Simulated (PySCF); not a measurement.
One of the candidates below gave these computed data.

All candidates are C3H4FNO.

* Polarisability: 45.0 au [CAM-B3LYP/def2-SVPD]
* Triplet: lowest triplet excitation (Tamm–Dancoff): 6.37 eV [TDA CAM-B3LYP/def2-SVPD]
* UV, first state: lowest singlet excitation: 7.41 eV (167 nm, f = 0.001) [TDDFT CAM-B3LYP/def2-SVPD]
* Dipole: 1.99 D [CAM-B3LYP/def2-SVPD]
* Rotational structure: rotational constants A, B, C: 7.993, 2.118, 1.960 GHz [GFN2-xTB]
* UV, strongest line: among the 8 lowest singlet transitions: S6 at 8.99 eV (138 nm, f = 0.010) [TDDFT CAM-B3LYP/def2-SVPD]

The electronic properties come from PySCF, for the isolated species, density fitting. Levels stand in brackets. Isolated species at its GFN2-xTB geometry (one conformer only).

Question: Which candidate is it?
A. `CO[C@H](F)C#N`
B. `N#CCOCF`
C. `O=CN/C=C\F`

Answer: B. It is `N#CCOCF`. Numbering: `[N:1]#[C:2][CH2:3][O:4][CH2:5][F:6]`. Its formula, C3H4FNO, gives 2 degrees of unsaturation: 0 rings and 2 π bonds in the structure found. The optimised geometry has point group C1 and is an asymmetric top.

The others, at the same levels:
- `O=CN/C=C\F` fails: its computed lowest singlet excitation is 5.51 eV (225 nm, f = 0.001) (against 7.41 eV), lowest triplet excitation (Tamm–Dancoff) is 3.92 eV (against 6.37 eV) and strongest line among the 8 lowest singlet transitions is S2 at 6.09 eV (204 nm, f = 0.513) (against S6 at 8.99 eV).
- `CO[C@H](F)C#N` fails: its computed lowest singlet excitation is 7.62 eV (163 nm, f = 0.002) (against 7.41 eV), strongest line among the 8 lowest singlet transitions is S5 at 8.41 eV (147 nm, f = 0.039) (against S6 at 8.99 eV) and rotational constant A is 7.663 GHz (against 7.993 GHz).

Each candidate is one conformer, not necessarily the lowest. Dipoles, sizes and rotational constants follow the conformer. The torsions of the flexible species, by atom-mapped SMILES:
- `[N:1]#[C:2][CH2:3][O:4][CH2:5][F:6]`: C2–C3–O4–C5 -67°, C3–O4–C5–F6 -68°
- `[O:1]=[CH:2][NH:3]/[CH:4]=[CH:5]\[F:6]`: O1–C2–N3–C4 0°, C2–N3–C4–C5 180°
- `[CH3:1][O:2][C@H:3]([F:4])[C:5]#[N:6]`: C1–O2–C3–F4 -68°

Cost: 3 timed runs behind this (TDDFT CAM-B3LYP/def2-SVPD; inputs of 10 atoms) needed 19 to 32 s of wall time each, on one thread of Arm Neoverse N1 or Arm Neoverse V1 (where recorded). Some hosts were shared with other jobs.
